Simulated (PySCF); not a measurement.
The first ionisation energy along group 16

All values are computed (PySCF 2.14, energy differences of UHF-based or UKS calculations, no spin-orbit coupling). Values in eV. The last column holds reference values (NIST; (s) semi-empirical, (t) theoretical, else measured). Unmarked ones compare directly (S terms, centres of terms, or small fine structure); those marked * lie between the lowest fine-structure levels and include a spin-orbit shift.

| element | configurations | UHF | MP2 (valence) | SCS-MP2 (valence) | CCSD (valence) | CCSD(T) (valence) | PBE0 | reference |
| --- | --- | --- | --- | --- | --- | --- | --- | --- |
| O (def2-SVP, non-relativistic) | [He] 2s2 2p4 → [He] 2s2 2p3 | 12.083 | 12.963 | 12.985 | 12.972 | 12.979 | 13.775 | 13.608 |
| S (def2-SVP, non-relativistic) | [Ne] 3s2 3p4 → [Ne] 3s2 3p3 | 9.190 | 9.563 | 9.603 | 9.563 | 9.568 | 10.340 | 10.336 |
| Se (def2-SVP, non-relativistic) | [Ar] 3d10 4s2 4p4 → [Ar] 3d10 4s2 4p3 | 8.566 | 8.967 | 8.994 | 8.988 | 8.996 | n/a | 9.635 |
| Te (def2-SVP with the def2 core potential (28 electrons), ECP) | [Kr] 4d10 5s2 5p4 → [Kr] 4d10 5s2 5p3 | 7.691 | 8.062 | 8.075 | 8.092 | 8.098 | 8.682 | 8.749 |
| Po (def2-SVP with the def2 core potential (60 electrons), ECP) | [Xe] 4f14 5d10 6s2 6p4 → [Xe] 4f14 5d10 6s2 6p3 | 7.232 | 7.635 | 7.646 | 7.679 | 7.684 | 8.242 | 8.418 * |

Task: Which of these methods has the smallest mean absolute error against the measured values here?

Result: PBE0, with 0.079 eV.

```json
{"method": "UHF", "elements": "4", "mean error (eV)": "-1.199", "mean absolute error (eV)": "1.199", "largest error (eV)": "-1.526"}
{"method": "MP2 (valence)", "elements": "4", "mean error (eV)": "-0.693", "mean absolute error (eV)": "0.693", "largest error (eV)": "-0.772"}
{"method": "SCS-MP2 (valence)", "elements": "4", "mean error (eV)": "-0.668", "mean absolute error (eV)": "0.668", "largest error (eV)": "-0.732"}
{"method": "CCSD (valence)", "elements": "4", "mean error (eV)": "-0.679", "mean absolute error (eV)": "0.679", "largest error (eV)": "-0.773"}
{"method": "CCSD(T) (valence)", "elements": "4", "mean error (eV)": "-0.672", "mean absolute error (eV)": "0.672", "largest error (eV)": "-0.768"}
{"method": "PBE0", "elements": "3", "mean error (eV)": "0.035", "mean absolute error (eV)": "0.079", "largest error (eV)": "0.167"}
```

For Po a determinant mixes LS terms or the coupling is close to jj, so these rows are model values.

Errors include the incompleteness of the basis and the frozen core.

"Valence" correlates the outer s and p shells and, in groups 3 to 12 and the f block, the outer d or f shell, open or full, or the next shell where the ion has no valence electron left; the wider scheme adds the next inner shell.
